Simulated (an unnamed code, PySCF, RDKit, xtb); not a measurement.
# Solving CH4NaSi−, step by step, part 2 of 2

Task: start from the formula CH4NaSi− (charge -1), draw up candidate structures, narrow them down in stages, and characterise the one that lies lowest at 298.15 K.

xtb, the unnamed code and PySCF; isolated molecules. The steps go on from the part before.

### 11 c380a at CCSD(T)/def2-SVPD

The input, input.yaml:

```yaml
basis:
  gaussian:
    orbitals: def2-SVPD
crystal:
  periodic: [false, false, false]
  atoms:
    - {symbol: C, position_ang: [-1.061126, 1.286763, -1.210003]}
    - {symbol: Na, position_ang: [-0.633626, -2.443111, 1.427815]}
    - {symbol: Si, position_ang: [-1.540597, -0.023903, 0.163208]}
    - {symbol: H, position_ang: [-0.952375, 0.824254, -2.207782]}
    - {symbol: H, position_ang: [-0.105039, 1.793925, -0.986375]}
    - {symbol: H, position_ang: [-1.826832, 2.077875, -1.306853]}
    - {symbol: H, position_ang: [-0.079445, -4.146464, 2.377889]}
scf:
  omitted_lower_state_checks: [cluster_reference]
magnetization:
  spin_polarized: true
  initial_magnetization: 2
correlation:
  method: ccsd_t
  frozen_orbitals: {H: 0, Na: 1, C: 1, Si: 5}
total_charge: -1
```

The run is started by

```
$ dft run input.yaml --threads 1 --pin off --max-ram 2610MiB --events-out events.jsonl --progress --plain --runs-dir runs
```

Standard output, cut to the lines that bear on the results:

```text
Warning: RAYON_NUM_THREADS=1 ignored (pool sized by the plan → 1); use --threads N
Functional definition: HF
  name "HF"
[...]
907 factors; integrals over basis functions are off by at most 1.2e-3 eV
[...]
mean field -13353.90735919 eV, -490.7470438467 hartree, gradient 1.7e-6 eV, S^2 2.039761; 2 other end points of the search recorded, 0 dependent functions left out
7 core orbitals not correlated: weight in the atoms' cores, before any rotation towards them, 1.000 or more for the frozen orbitals, at most 0.000 for the correlated occupied ones
reference -13353.90735919 eV, -490.7470438467 hartree; 12, 10 occupied and 75, 77 virtual orbitals, 907 factors
second order -7.03257818 eV of doubles, -0.00000000 eV of singles
cycle   1  -7.82657169 eV  change   -7.9e-1 eV  update   8.4e-2
[...]
cycle  12  -8.22064710 eV  change    1.5e-6 eV  update   1.5e-5
perturbative correction -0.26118422 eV, -0.0095983431 hartree
Total energy: -13362.38919051 eV, -491.0587453984 hartree
Checks for a lower state left out: cluster_reference
```

Run time: 24 s. Hardware: 1 thread of Arm Neoverse V2, shared host; peak memory 0.67 GiB.

For c599a the log finds that unrestricted Hartree-Fock orbitals lie lower, a sign to watch the closed-shell reference there.

### 12 The ranking

Energies in kcal/mol from c599a; G adds the thermal terms to the CCSD(T)/def2-SVPD + MP2/def2-TZVPPD - MP2/def2-SVPD energy. The columns left of the relaxed level are at the tight-binding geometries.

| label | SMILES | spin | HF/STO-3G | r2SCAN-D4/def2-SVPD | r2SCAN-D4/def2-SVPD, relaxed | HF/def2-SVPD | MP2/def2-SVPD | CCSD(T)/def2-SVPD + MP2/def2-TZVPPD - MP2/def2-SVPD | G | share at equilibrium | T1 |
| --- | --- | --- | --- | --- | --- | --- | --- | --- | --- | --- | --- |
| c599a | [CH2][SiH][NaH] ‡ | singlet | 0.0 | 0.0 | 0.0 | 0.0 | 0.0 | 0.0 | 0.0 | 100.0 % | 0.013 |
| c380a | [CH3][Si][NaH] ‡ | triplet | 2.3 | 11.1 | 8.9 | -6.3 | 11.9 | 14.1 | 14.3 | < 0.1 % | 0.015 |

‡ marks the bonded skeleton alone, with all bonds drawn single: no Lewis structure was assigned that passes a check against the bond lengths.

Lowest found: c599a, `[CH2][SiH][NaH]` ‡, a singlet of point group Cs. Bond lengths: C1–Si3 1.761 Å, Na2–Si3 2.953 Å, C1–H4 1.099 Å, C1–H5 1.099 Å, Si3–H6 1.543 Å, Na2–H7 2.025 Å. Angles: C1–Si3–Na2 128.6°, C1–Si3–H6 102.2°, Na2–Si3–H6 129.2°, Si3–C1–H4 121.4°, Si3–C1–H5 125.5°, Si3–Na2–H7 179.1°, H4–C1–H5 113.1°.

```xyz
7

C    -1.5960    1.4778   -0.0328
Na   -0.2531   -2.5859   -0.0172
Si   -0.5488    0.2587   -0.7528
H    -2.2627    1.2373    0.8074
H    -1.6647    2.5281   -0.3498
H     0.1686    1.0582   -1.8599
H    -0.0275   -4.5404    0.4632
```

‡ marks the bonded skeleton alone, with all bonds drawn single: no Lewis structure was assigned that passes a check against the bond lengths.

### 13 Density, orbitals and dipole (PBE0/def2-TZVPD)

The input, input.yaml:

```yaml
crystal:
  periodic: [false, false, false]
  atoms:
    - {symbol: C, position_ang: [-1.596019, 1.477774, -0.032756]}
    - {symbol: Na, position_ang: [-0.253071, -2.585922, -0.017244]}
    - {symbol: Si, position_ang: [-0.548767, 0.258654, -0.752807]}
    - {symbol: H, position_ang: [-2.262700, 1.237287, 0.807372]}
    - {symbol: H, position_ang: [-1.664748, 2.528082, -0.349831]}
    - {symbol: H, position_ang: [0.168639, 1.058151, -1.859870]}
    - {symbol: H, position_ang: [-0.027548, -4.540442, 0.463239]}
basis:
  gaussian: {orbitals: def2-TZVPD}
total_charge: -1
hamiltonian: {xc: pbe0}
output: {forces: true, orbitals: {seedname: orbitals}}
```

The run is started by

```
$ dft run input.yaml --threads 1 --pin off --max-ram 2610MiB --events-out events.jsonl --progress --plain --runs-dir runs
```

Standard output, cut to the lines that bear on the results:

```text
Warning: RAYON_NUM_THREADS=1 ignored (pool sized by the plan → 1); use --threads N
Functional definition: PBE0
  name "PBE0"
[...]
1004 factors; their error is unknown
[...]
mean field -13388.10420855 eV, -492.0037548814 hartree, gradient 4.6e-5 eV, S^2 0.000000; 0 other end points of the search recorded, 0 dependent functions left out
[...]
reference -13388.10427276 eV, -492.0037572408 hartree; 18, 18 occupied and 133, 133 virtual orbitals, 1004 factors
Total energy: -13388.10427276 eV, -492.0037572408 hartree
Atom 0 at    -1.596019     1.477774    -0.032756 Å, force     0.012705    -0.016377    -0.008071 eV/Å
Atom 1 at    -0.253071    -2.585922    -0.017244 Å, force     0.000574     0.003110    -0.001754 eV/Å
Atom 2 at    -0.548767     0.258654    -0.752807 Å, force    -0.181603     0.308051     0.088544 eV/Å
Atom 3 at    -2.262700     1.237287     0.807372 Å, force     0.186173     0.048720    -0.227717 eV/Å
Atom 4 at    -1.664748     2.528082    -0.349831 Å, force     0.034211    -0.307863     0.077108 eV/Å
Atom 5 at     0.168639     1.058151    -1.859870 Å, force    -0.049545    -0.068364     0.081384 eV/Å
Atom 6 at    -0.027548    -4.540442     0.463239 Å, force    -0.002514     0.032722    -0.009494 eV/Å
Dipole moment:    -0.175434     1.139302    -0.230626 e Å
```

Wall time 4.5 s (1 thread of Arm Neoverse V2, shared host).

### 14 Frequencies after a tight-binding relaxation (GFN2-xTB)

The input, start.xyz:

```xyz
7
c599a
C     -1.596019     1.477774    -0.032756
Na    -0.253071    -2.585922    -0.017244
Si    -0.548767     0.258654    -0.752807
H     -2.262700     1.237287     0.807372
H     -1.664748     2.528082    -0.349831
H      0.168639     1.058151    -1.859870
H     -0.027548    -4.540442     0.463239
```

The run is started by

```
$ xtb start.xyz --gfn 2 --ohess tight --chrg -1
```

Standard output, cut to the lines that bear on the results:

```text
* xtb version 6.7.1
[...]
          :  # basis functions                  22          :
[...]
          :  # electrons                        14          :
[...]
          :  Hamiltonian                  GFN2-xTB          :
[...]
          :  net charge                         -1          :
          :  unpaired electrons                  0          :
[...]
   *** convergence criteria satisfied after 15 iterations ***
[...]
   *** GEOMETRY OPTIMIZATION CONVERGED AFTER 17 ITERATIONS ***
[...]
   *** convergence criteria satisfied after 3 iterations ***
[...]
         ::                     SUMMARY                     ::
         :::::::::::::::::::::::::::::::::::::::::::::::::::::
         :: total energy              -6.238745320990 Eh    ::
         :: gradient norm              0.000079798639 Eh/a0 ::
         :: HOMO-LUMO gap              2.626836675448 eV    ::
         ::.................................................::
         :: SCC energy                -6.314756955348 Eh    ::
         :: -> isotropic ES            0.139829770164 Eh    ::
         :: -> anisotropic ES          0.009538413778 Eh    ::
         :: -> anisotropic XC          0.001133518716 Eh    ::
         :: -> dispersion             -0.006178118079 Eh    ::
         :: repulsion energy           0.076011634359 Eh    ::
         :: add. restraining           0.000000000000 Eh    ::
         :: total charge              -1.000000000000 e     ::
         :::::::::::::::::::::::::::::::::::::::::::::::::::::
[...]
         7        2.0000           -0.1129127              -3.0725 (HOMO)
         8                         -0.0163785              -0.4457 (LUMO)
[...]
     #   Z          covCN         q      C6AA      α(0)
     1   6          2.759    -0.280    35.704     9.785
     2  11          1.637     0.321    73.184    27.685
     3  14          2.589     0.119   193.195    30.506
     4   1          0.924    -0.125     6.518     3.992
     5   1          0.925    -0.098     5.489     3.664
     6   1          0.892    -0.304    23.409     7.572
     7   1          0.803    -0.633   386.546    30.886
[...]
          | TOTAL ENERGY               -6.238745320984 Eh   |
          | TOTAL ENTHALPY             -6.198474722581 Eh   |
          | TOTAL FREE ENERGY          -6.235321240527 Eh   |
          | GRADIENT NORM               0.000079905928 Eh/α |
[...]
```

### 15 Electronic excitations (TD-CAM-B3LYP/def2-SVPD)

An in-house driver calls PySCF's response routines at TD-CAM-B3LYP/def2-SVPD; it has no typed input.

Standard output:

```text
coarse grid: 6816 points
cycle   1  E = -491.9266716050  dE = -2.895e-01  |g| = 4.192e-01  |ddm| = 2.626e+00
cycle   2  E = -491.9070843361  dE =  1.959e-02  |g| = 5.211e-01  |ddm| = 1.107e+00
cycle   3  E = -491.9921906576  dE = -8.511e-02  |g| = 5.868e-02  |ddm| = 5.389e-01
cycle   4  E = -491.9935512566  dE = -1.361e-03  |g| = 1.272e-02  |ddm| = 1.043e-01
cycle   5  E = -491.9936267005  dE = -7.544e-05  |g| = 3.077e-03  |ddm| = 4.193e-02
cycle   6  E = -491.9936323712  dE = -5.671e-06  |g| = 5.291e-04  |ddm| = 1.373e-02
final grid: 55936 points
cycle   7  E = -492.0505006910  dE = -5.242e-06  |g| = 1.263e-03  |ddm| = 1.680e-02
cycle   8  E = -492.0505004828  dE =  2.082e-07  |g| = 1.560e-03  |ddm| = 3.895e-03
cycle   9  E = -492.0505011734  dE = -6.906e-07  |g| = 1.497e-04  |ddm| = 1.559e-03
cycle  10  E = -492.0505011826  dE = -9.212e-09  |g| = 4.607e-05  |ddm| = 4.475e-04
cycle  11  E = -492.0505011837  dE = -1.095e-09  |g| = 8.143e-06  |ddm| = 2.281e-04
cycle  12  E = -492.0505011838  dE = -6.571e-11  |g| = 1.436e-06  |ddm| = 7.683e-05
converged SCF energy = -492.0505011838

Static polarisability (au): isotropic 103.253, principal 85.687 98.161 125.910

Singlet excitations
state   eV       nm        f      main configurations
  1   3.6053    343.9   0.00565   H->L 0.79, H-2->L+4 0.09
  2   3.7700    328.9   0.05964   H->L+1 0.96
  3   4.1145    301.3   0.05787   H-2->L 0.36, H-2->L+4 0.17, H->L 0.13
  4   4.1622    297.9   0.11380   H-1->L+1 0.41, H-1->L+2 0.25, H-2->L 0.11
  5   4.2373    292.6   0.33413   H-1->L 0.43, H->L+2 0.39, H-1->L+4 0.10
  6   4.3021    288.2   0.04817   H->L+2 0.53, H-1->L 0.37
  7   4.5836    270.5   0.02674   H-1->L+2 0.57, H-1->L+1 0.36
  8   4.6170    268.5   0.14896   H-2->L+1 0.86, H-1->L 0.08

Triplet excitations (Tamm-Dancoff, eV): 2.4299 2.9452 3.4929
```

The roots found:

| excited state | energy (eV) | strength |
| --- | --- | --- |
| 1 | 3.605 | 0.0056 |
| 2 | 3.770 | 0.0596 |
| 3 | 4.114 | 0.0579 |
| 4 | 4.162 | 0.1138 |
| 5 | 4.237 | 0.3341 |
| 6 | 4.302 | 0.0482 |
| 7 | 4.584 | 0.0267 |
| 8 | 4.617 | 0.1490 |

### 16 NMR shieldings (GIAO PBE0/pcSseg-1)

An in-house driver calls PySCF's response routines at GIAO PBE0/pcSseg-1; it has no typed input.

Standard output:

```text
coarse grid: 6816 points
cycle   1  E = -491.8500370960  dE = -2.041e-01  |g| = 4.978e-01  |ddm| = 2.142e+00
cycle   2  E = -491.6743837587  dE =  1.757e-01  |g| = 8.490e-01  |ddm| = 1.427e+00
cycle   3  E = -491.9312785312  dE = -2.569e-01  |g| = 1.340e-01  |ddm| = 1.016e+00
cycle   4  E = -491.9387515193  dE = -7.473e-03  |g| = 2.783e-02  |ddm| = 2.243e-01
cycle   5  E = -491.9389682758  dE = -2.168e-04  |g| = 6.073e-03  |ddm| = 4.176e-02
cycle   6  E = -491.9389818579  dE = -1.358e-05  |g| = 1.179e-03  |ddm| = 1.076e-02
cycle   7  E = -491.9389824633  dE = -6.054e-07  |g| = 2.515e-04  |ddm| = 2.325e-03
final grid: 55936 points
cycle   8  E = -491.9568585288  dE = -4.898e-06  |g| = 4.693e-03  |ddm| = 8.551e-03
cycle   9  E = -491.9568459366  dE =  1.259e-05  |g| = 7.696e-03  |ddm| = 9.197e-03
cycle  10  E = -491.9568630076  dE = -1.707e-05  |g| = 1.348e-03  |ddm| = 7.574e-03
cycle  11  E = -491.9568635532  dE = -5.456e-07  |g| = 7.337e-05  |ddm| = 1.439e-03
cycle  12  E = -491.9568635547  dE = -1.476e-09  |g| = 2.756e-05  |ddm| = 1.327e-04
cycle  13  E = -491.9568635549  dE = -2.107e-10  |g| = 7.707e-06  |ddm| = 3.618e-05
converged SCF energy = -491.9568635549

GIAO shielding tensors (ppm)
atom      isotropic    diamagn.    paramagn.     s11        s22        s33       span
  0 C       32.790     255.984    -223.194   -176.090     91.814    182.647    358.737
  1 Na     507.307     631.392    -124.085    446.553    446.688    628.681    182.128
  2 Si     193.736     882.137    -688.400   -114.542    269.689    426.062    540.604
  3 H       25.112      32.304      -7.192     17.499     27.300     30.539     13.040
  4 H       24.598      31.148      -6.550     16.329     25.462     32.002     15.673
  5 H       25.877      30.867      -4.990     24.619     24.948     28.064      3.446
  6 H       26.120      26.182      -0.062     24.430     24.451     29.479      5.049
```

Isotropic shieldings (absolute, not shifts):

| atoms | shielding (ppm) |
| --- | --- |
| C1 | 32.8 |
| Na2 | 507.3 |
| Si3 | 193.7 |
| H4 | 25.11 |
| H5 | 24.60 |
| H6 | 25.88 |
| H7 | 26.12 |

### 17 One electron fewer at the same geometry (PBE0/def2-TZVPD)

The input, input.yaml:

```yaml
crystal:
  periodic: [false, false, false]
  atoms:
    - symbol: C
      position_ang: [-1.596019, 1.477774, -0.032756]
    - symbol: Na
      position_ang: [-0.253071, -2.585922, -0.017244]
    - symbol: Si
      position_ang: [-0.548767, 0.258654, -0.752807]
    - symbol: H
      position_ang: [-2.262700, 1.237287, 0.807372]
    - symbol: H
      position_ang: [-1.664748, 2.528082, -0.349831]
    - symbol: H
      position_ang: [0.168639, 1.058151, -1.859870]
    - symbol: H
      position_ang: [-0.027548, -4.540442, 0.463239]
basis:
  gaussian: {orbitals: def2-TZVPD}
magnetization: {spin_polarized: true, initial_magnetization: 1}
hamiltonian: {xc: {name: PBE0}}
```

The run is started by

```
$ dft run input.yaml --threads 1 --pin off --max-ram 2610MiB --events-out events.jsonl --progress --plain --runs-dir runs
```

Standard output:

```text
Warning: RAYON_NUM_THREADS=1 ignored (pool sized by the plan → 1); use --threads N
Functional definition: PBE0
  name "PBE0"
  parameter a = 0.25
  parameter kappa = 0.804
  parameter beta = 0.06672455060314922
  exchange = (1 - a)*pbe_x(kappa = kappa, mu = beta*pi^2/3) + a*exact_x
  correlation = pbe_c(beta = beta)
1004 factors; their error is unknown
mean field evaluation 1: about -13374.8561 eV, gradient 4.3e1 eV
mean field evaluation 2: about -13337.7390 eV, gradient 7.3e1 eV
mean field evaluation 4: about -13381.4093 eV, gradient 1.7e1 eV
mean field evaluation 8: about -13384.9695 eV, gradient 1.6e0 eV
mean field evaluation 16: about -13385.0360 eV, gradient 1.7e-1 eV
mean field evaluation 32: about -13385.0292 eV, gradient 1.1e0 eV
mean field evaluation 64: about -13385.0670 eV, gradient 3.1e-5 eV
mean field -13385.06696022 eV, -491.8921380637 hartree, gradient 1.0e-5 eV, S^2 0.801098; 5 other end points of the search recorded, 0 dependent functions left out
reference -13385.06701683 eV, -491.8921401441 hartree; 18, 17 occupied and 133, 134 virtual orbitals, 1004 factors
Total energy: -13385.06701683 eV, -491.8921401441 hartree
```

Wall time 24 s (1 thread of Arm Neoverse V2, shared host).

Difference from the parent: 3.04 eV.

### 18 The triplet at the same geometry (PBE0/def2-TZVPD)

The input, input.yaml:

```yaml
crystal:
  periodic: [false, false, false]
  atoms:
    - {symbol: C, position_ang: [-1.596019, 1.477774, -0.032756]}
    - {symbol: Na, position_ang: [-0.253071, -2.585922, -0.017244]}
    - {symbol: Si, position_ang: [-0.548767, 0.258654, -0.752807]}
    - {symbol: H, position_ang: [-2.262700, 1.237287, 0.807372]}
    - {symbol: H, position_ang: [-1.664748, 2.528082, -0.349831]}
    - {symbol: H, position_ang: [0.168639, 1.058151, -1.859870]}
    - {symbol: H, position_ang: [-0.027548, -4.540442, 0.463239]}
basis:
  gaussian:
    orbitals: def2-TZVPD
total_charge: -1
magnetization:
  spin_polarized: true
  initial_magnetization: 2
hamiltonian:
  xc: {name: PBE0}
```

The run is started by

```
$ dft run input.yaml --threads 1 --pin off --max-ram 2610MiB --events-out events.jsonl --progress --plain --runs-dir runs
```

Standard output:

```text
Warning: RAYON_NUM_THREADS=1 ignored (pool sized by the plan → 1); use --threads N
Functional definition: PBE0
  name "PBE0"
  parameter a = 0.25
  parameter kappa = 0.804
  parameter beta = 0.06672455060314922
  exchange = (1 - a)*pbe_x(kappa = kappa, mu = beta*pi^2/3) + a*exact_x
  correlation = pbe_c(beta = beta)
1004 factors; their error is unknown
mean field evaluation 1: about -13381.6131 eV, gradient 2.4e1 eV
mean field evaluation 2: about -13368.8697 eV, gradient 4.6e1 eV
mean field evaluation 4: about -13385.1553 eV, gradient 3.4e0 eV
mean field evaluation 8: about -13385.2929 eV, gradient 1.9e-1 eV
mean field evaluation 16: about -13385.3228 eV, gradient 1.6e-2 eV
mean field evaluation 32: about -13381.1860 eV, gradient 1.6e1 eV
mean field -13385.82151336 eV, -491.9198673804 hartree, gradient 1.8e-5 eV, S^2 2.014345; 6 other end points of the search recorded, 0 dependent functions left out
reference -13385.82158905 eV, -491.9198701620 hartree; 19, 17 occupied and 132, 134 virtual orbitals, 1004 factors
Total energy: -13385.82158905 eV, -491.9198701620 hartree
```

It took 18 s on 1 thread of Arm Neoverse V2, shared host.

It lies 2.28 eV above the singlet.

### 19 Stability of the closed-shell solution (PBE0/def2-SVP)

The input, mol.xyz:

```xyz
7
CH4NaSi
C     -1.596019     1.477774    -0.032756
Na    -0.253071    -2.585922    -0.017244
Si    -0.548767     0.258654    -0.752807
H     -2.262700     1.237287     0.807372
H     -1.664748     2.528082    -0.349831
H      0.168639     1.058151    -1.859870
H     -0.027548    -4.540442     0.463239
```

The input, job.py:

```python
from pyscf import gto, dft

mol = gto.M(
    atom='mol.xyz',
    verbose=3,
    basis='def2-svp',
    max_memory=1860,
    charge=-1,
)

calc0 = dft.RKS(mol)
calc0.xc = 'pbe0'
calc0 = calc0.density_fit(auxbasis='def2-universal-jkfit')
calc0.grids.level = 3
calc0.max_cycle = 100
calc0.kernel()
if not calc0.converged:
    calc0 = calc0.newton().run(calc0.mo_coeff, calc0.mo_occ)

etot = calc0.e_tot
print('E = %.10f Eh' % etot)
mo_i, mo_e, stable_i, stable_e = calc0.stability(internal=True, external=True, return_status=True)
print('stable: internal', stable_i, 'external', stable_e)
```

The run is started by

```
$ OMP_NUM_THREADS=1 python job.py
```

Standard output:

```text
converged SCF energy = -491.793776393656
E = -491.7937763937 Eh
<class 'pyscf.df.df_jk.DFRKS'> wavefunction is stable in the internal stability analysis
<class 'pyscf.df.df_jk.DFRKS'> wavefunction is stable in the real -> complex stability analysis
<class 'pyscf.df.df_jk.DFRKS'> wavefunction is stable in the RHF/RKS -> UHF/UKS stability analysis
stable: internal True external True
```

### 20 What came out

The summary covers parts 1 to 2.

```
                                                               quantity                                                                     value
                                                 lowest structure found                                            [CH2][SiH][NaH] ‡, singlet, Cs
                                                          next finalist                      [CH3][Si][NaH] ‡, triplet, 14.3 kcal/mol higher in G
                              share at equilibrium, among the finalists                                                                   100.0 %
                                                                 funnel  20 starts, 14 minima at GFN2-xTB, 10 screening runs, 3 relaxed, 2 ranked
         harmonic wavenumbers, lowest and highest (r2SCAN-D4/def2-SVPD)                                                          72 and 3146 cm⁻¹
                                    rotational constants, same geometry                                              0.909, 0.08112, 0.07447 cm⁻¹
                                          HOMO energy (PBE0/def2-TZVPD)                                                                  -1.36 eV
                                          LUMO energy (PBE0/def2-TZVPD)                                                                   2.44 eV
HOMO–LUMO gap (to an unbound level, set by the basis) (PBE0/def2-TZVPD)                                                                   3.80 eV
                             lowest excitation (TD-CAM-B3LYP/def2-SVPD)                                                       3.61 eV (f = 0.006)
                           strongest of the states computed, same level                                                       4.24 eV (f = 0.334)
                    lowest triplet excitation, same level, Tamm-Dancoff                                                                   2.43 eV
                                             vertical detachment energy                                                                   3.04 eV
                                          vertical triplet less singlet                                                                  +2.28 eV
```

In words: The search ends on `[CH2][SiH][NaH]` ‡. The margin of 14.3 kcal/mol over the next finalist is beyond the usual error of the last level; it says nothing of structures that weren't ranked. HF/STO-3G, r2SCAN-D4/def2-SVPD, r2SCAN-D4/def2-SVPD, relaxed and MP2/def2-SVPD already put its bonding pattern lowest among the structures in one piece; HF/def2-SVPD favours the triplet [CH3][Si][NaH] ‡. In an anion, excitations above the detachment energy lie in the continuum and hang on the basis, so they needn't be bound states. Lowest found is not proven lowest: the search is finite, and each finalist counts with one conformer. Patterns outside the rules of the enumeration were met only by chance.

‡ marks the bonded skeleton alone, with all bonds drawn single: no Lewis structure was assigned that passes a check against the bond lengths.
